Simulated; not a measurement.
CCl4, charge -1, doublet, at the geometry of the source list (a state made from the parent by changing its charge; the spin is typed, not shown lowest) (a gas-phase anion, which may not be bound at this level); MP2/6-31G** run with an electronic-structure code.

The program was given this input:
Input:
```yaml
crystal:
  periodic: [false, false, false]
  atoms:
    - {symbol: Cl, position_ang: [1.34770000, -1.14200000, -0.09100000]}
    - {symbol: C, position_ang: [0.00000000, 0.00000000, 0.00000000]}
    - {symbol: Cl, position_ang: [0.62720000, 1.65390000, -0.00550000]}
    - {symbol: Cl, position_ang: [-1.06420000, -0.23160000, -1.39380000]}
    - {symbol: Cl, position_ang: [-0.91080000, -0.28030000, 1.49020000]}
basis:
  gaussian:
    orbitals: 6-31G__.json
total_charge: -1
magnetization: {spin_polarized: true, initial_magnetization: 1}
correlation: {method: mp2, electrons: outside_noble_gas}
accuracy: high
```
The basis file holds 6-31G** in the JSON format of the Basis Set Exchange.

Q: What does the program print? Leave out banner, timings and long lists.

A: 
```
Functional definition: HF
1916 factors; integrals over basis functions are off by at most 3.1e-9 eV
mean field evaluation 1: about -51035.3268 eV, gradient 3.0e1 eV
mean field evaluation 2: about -51035.3705 eV, gradient 3.0e1 eV
mean field evaluation 4: about -51039.9054 eV, gradient 1.9e0 eV
mean field evaluation 8: about -51039.9552 eV, gradient 1.6e-3 eV
mean field evaluation 16: about -51039.2799 eV, gradient 6.1e0 eV
mean field -51039.95516329 eV, -1875.6837561267 hartree, gradient 2.3e-8 eV, S^2 0.760719; 2 other end points of the search recorded, 0 dependent functions left out
21 core orbitals not correlated
reference -51039.95516329 eV, -1875.6837561267 hartree; 17, 16 occupied and 53, 54 virtual orbitals, 1916 factors
second order -18.59796303 eV of doubles, -0.00000000 eV of singles
Total energy: -51058.55312632 eV, -1876.3672186618 hartree
```
